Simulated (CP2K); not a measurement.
# CF+ (SMILES [C+]F): PM3

Aim: the vertical singlet–triplet gap of CF+ at PM3, from 2 runs. 

The results are computed with CP2K 2026.2.

5 further runs of the same task are left out: 2 that didn't finish, 3 set aside as unsound or not needed.

## Step 1: The molecule

The species is CF+ (2 atoms), meant as a singlet with charge +1. As SMILES, `[C+]F`. The coordinates come from a PBE0-D4/def2-TZVP relaxation.

Bond lengths: C1–F2 1.153 Å.

## Step 2: A single-point energy at PM3

File calc.inp:

```
&GLOBAL
  PROJECT calc
  RUN_TYPE ENERGY
  PRINT_LEVEL MEDIUM
&END GLOBAL

&FORCE_EVAL
  METHOD QS
  &DFT
    CHARGE 1
    MULTIPLICITY 1
    ! Quickstep
    &QS
      METHOD PM3
      EPS_DEFAULT 1.0E-10
      &SE
        &COULOMB
          CUTOFF [angstrom] 50
          RC_RANGE [angstrom] 0
        &END COULOMB
        &EXCHANGE
          CUTOFF [angstrom] 50
          RC_RANGE [angstrom] 0
        &END EXCHANGE
      &END SE
    &END QS
    &POISSON
      PERIODIC NONE
      POISSON_SOLVER ANALYTIC
    &END POISSON
    &SCF
      SCF_GUESS ATOMIC
      EPS_SCF 1.0E-07
      MAX_SCF 100
      ADDED_MOS 4
      &DIAGONALIZATION
        ALGORITHM STANDARD
      &END DIAGONALIZATION
      &MIXING
        METHOD DIRECT_P_MIXING
        ALPHA 0.4
      &END MIXING
    &END SCF
    &PRINT
      &MOMENTS
        PERIODIC F
        REFERENCE COM
        MAX_MOMENT 1
      &END MOMENTS
      &MO ON
        ENERGIES T
        OCCUPATION_NUMBERS T
        NDIGITS 6
        &EACH
          QS_SCF 0
        &END EACH
        ADD_LAST NUMERIC
      &END MO
      &HIRSHFELD OFF
      &END HIRSHFELD
    &END PRINT
  &END DFT
  ! atoms, cell and kinds
  &SUBSYS
    ! vacuum box
    &CELL
      ABC [angstrom] 11 10.3 10.5
      PERIODIC NONE
    &END CELL
    &COORD
      C      5.992270     4.989170     5.503170
      F      5.007730     5.310830     4.996830
    &END COORD
  &END SUBSYS
&END FORCE_EVAL
```

On the command line:

```bash
$ OMP_NUM_THREADS=1 cp2k.psmp -i calc.inp -o calc.out
```

The program printed:

```text
CP2K| version string:                                       CP2K version 2026.2
[...]
 GLOBAL| Method name                                                        CP2K
[...]
 GLOBAL| Run type                                                         ENERGY
[...]
 *** WARNING in qs_environment.F:2210 :: More added MOs requested than     ***
 *** available. The full set of unoccupied MOs will be used. Use           ***
 *** 'ADDED_MOS -1' to always use all available MOs and to get rid of this ***
[...]
                             - Atoms:                                          2
[...]
                             - Spherical basis functions:                      8
[...]
 Number of electrons:                                                         10
[...]
     1 P_Mix/Diag. 0.40E+00    0.0     1.08127901       -18.0113572364 -1.80E+01
[...]
    14 DIIS/Diag.  0.27E-07    0.0     0.00000005       -20.0439671535 -6.77E-12
  *** SCF run converged in    14 steps ***
  Core-core repulsion energy [eV]:                            245.15969826094823
  Core Hamiltonian energy [eV]:                              -894.20333901301876
  Two-electron integral energy [eV]:                          207.23911305845434
  Electronic energy [eV]:                                    -790.58378248379154
  Total energy [eV]:                                         -545.42408422284336
  Atomic reference energy [eV]:                               556.97672505051912
  Heat of formation [kcal/mol]:                               266.41024749900168
[...]
 SE_DIPOLE| Moment [Debye]         -1.28099726       0.41851583      -0.65880528
 SE_DIPOLE| Derivative [a.u.]       0.00000000       0.00000000       0.00000000
 ENERGY| Total FORCE_EVAL ( QS ) energy [hartree]            -20.043967153527518
[...]
```

It took 1.2 s on 1 thread of Intel Xeon at 2.70GHz, shared host; peak memory 0.18 GiB.

## Step 3: The triplet

File molecule.inp:

```
&GLOBAL
   PROJECT_NAME molecule
   RUN_TYPE ENERGY
   PRINT_LEVEL MEDIUM
&END GLOBAL
&FORCE_EVAL
   METHOD Quickstep
   &DFT
      CHARGE 1
      MULTIPLICITY 3
      UKS T
      &QS
         METHOD PM3
         EPS_DEFAULT 1.0E-10
         &SE
            &COULOMB
               CUTOFF [angstrom] 50
               RC_RANGE [angstrom] 0
            &END COULOMB
            &EXCHANGE
               CUTOFF [angstrom] 50
               RC_RANGE [angstrom] 0
            &END EXCHANGE
         &END SE
      &END QS
      &POISSON
         PERIODIC NONE
         POISSON_SOLVER ANALYTIC
      &END POISSON
      ! SCF settings
      &SCF
         SCF_GUESS ATOMIC
         EPS_SCF 1.0E-07
         MAX_SCF 100
         ADDED_MOS 4
         &DIAGONALIZATION
            ALGORITHM STANDARD
         &END DIAGONALIZATION
         &MIXING
            METHOD DIRECT_P_MIXING
            ALPHA 0.4
         &END MIXING
      &END SCF
      &PRINT
         &MOMENTS
            PERIODIC F
            REFERENCE COM
            MAX_MOMENT 1
         &END MOMENTS
         &MO ON
            ENERGIES T
            OCCUPATION_NUMBERS T
            NDIGITS 6
            &EACH
               QS_SCF 0
            &END EACH
            ADD_LAST NUMERIC
         &END MO
         &HIRSHFELD OFF
         &END HIRSHFELD
      &END PRINT
   &END DFT
   ! structure
   &SUBSYS
      ! vacuum box
      &CELL
         ABC [angstrom] 11 10.3 10.5
         PERIODIC NONE
      &END CELL
      &COORD
         C      5.992270     4.989170     5.503170
         F      5.007730     5.310830     4.996830
      &END COORD
   &END SUBSYS
&END FORCE_EVAL
```

On the command line:

```bash
$ OMP_NUM_THREADS=1 cp2k.psmp -i molecule.inp -o molecule.out
```

The program printed:

```text
CP2K| version string:                                       CP2K version 2026.2
[...]
 GLOBAL| Method name                                                        CP2K
[...]
 GLOBAL| Run type                                                         ENERGY
[...]
 *** WARNING in qs_environment.F:2210 :: More added MOs requested than     ***
 *** available. The full set of unoccupied MOs will be used. Use           ***
 *** 'ADDED_MOS -1' to always use all available MOs and to get rid of this ***
[...]
                             - Atoms:                                          2
[...]
                             - Spherical basis functions:                      8
[...]
 Number of electrons:                                                          6
[...]
     1 P_Mix/Diag. 0.40E+00    0.0     0.54063950       -18.0113572364 -1.80E+01
[...]
    15 DIIS/Diag.  0.72E-07    0.0     0.00000008       -19.8983021815 -4.06E-12
  *** SCF run converged in    15 steps ***
  Core-core repulsion energy [eV]:                            245.15969826094823
  Core Hamiltonian energy [eV]:                              -880.67110411796227
  Two-electron integral energy [eV]:                          188.10213420317660
  Electronic energy [eV]:                                    -786.62003701637400
  Total energy [eV]:                                         -541.46033875542582
  Atomic reference energy [eV]:                               556.97672505051912
  Heat of formation [kcal/mol]:                               357.81639668594858
[...]
 SE_DIPOLE| Moment [Debye]         -2.29931858       0.75121256      -1.18251871
 SE_DIPOLE| Derivative [a.u.]       0.00000000       0.00000000       0.00000000
 ENERGY| Total FORCE_EVAL ( QS ) energy [hartree]            -19.898302181532259
[...]
```

Wall time 1.3 s (1 thread of Intel Xeon at 2.70GHz, shared host); peak memory 0.18 GiB.

## Step 4: Outcome

Level: PM3.

| quantity | value |
| --- | --- |
| singlet: total energy | -20.04397 Eh |
| singlet: HOMO energy | -22.29 eV |
| singlet: LUMO energy | -8.69 eV |
| singlet: HOMO–LUMO gap | 13.60 eV |
| singlet: heat of formation | 266.4 kcal/mol |
| triplet: total energy | -19.89830 Eh |
| triplet: HOMO energy (highest over α and β) | -18.25 eV |
| triplet: LUMO energy (lowest over α and β) | -12.59 eV |
| triplet: heat of formation | 357.8 kcal/mol |
| vertical energy of the triplet above the singlet | 3.964 eV |

In words: At this shape the triplet lies 3.96 eV (382 kJ/mol) above the singlet.
